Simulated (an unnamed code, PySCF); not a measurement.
This PySCF input computes a CCSD(T)/cc-pVDZ energy:

```python
from pyscf import gto, scf, mp, cc as ccmod

mol = gto.M(
    atom='''
    N    -0.02699966    0.15274597   -1.17841921
    N     0.06098592   -0.33245251   -0.09505232
    O    -0.02973799    0.15724322    1.11428760
    ''',
    basis='cc-pvdz',
    charge=-1,
    spin=1,
    verbose=4,
)

mf = scf.UHF(mol)
mf.conv_tol = 1e-10
mf.max_cycle = 100
mf.kernel()
mo, _, stable, _ = mf.stability(return_status=True)
if not stable:
    mf.kernel(mf.make_rdm1(mo, mf.mo_occ))
mp2 = mp.MP2(mf, frozen=3).run()
cc = ccmod.CCSD(mf, frozen=3)
cc.max_cycle = 100
cc.kernel()
et = cc.ccsd_t()
print(f'E(CCSD(T)) = {cc.e_tot + et:.9f}')
```

**Question.** Write an input for the same energy in the unnamed code and say what it gives.

**Answer.** 
Unnamed-code input:
```yaml
crystal:
  periodic: [false, false, false]
  atoms:
    - {symbol: N, position_ang: [-0.02699966, 0.15274597, -1.17841921]}
    - {symbol: N, position_ang: [0.06098592, -0.33245251, -0.09505232]}
    - {symbol: O, position_ang: [-0.02973799, 0.15724322, 1.11428760]}
basis:
  gaussian:
    orbitals: cc-pVDZ
total_charge: -1
magnetization: {spin_polarized: true, initial_magnetization: 1}
correlation: {method: ccsd_t, electrons: outside_noble_gas}
```
It gives -184.17608 Eh, and PySCF -184.17609 Eh, a difference of 0.01 mEh.
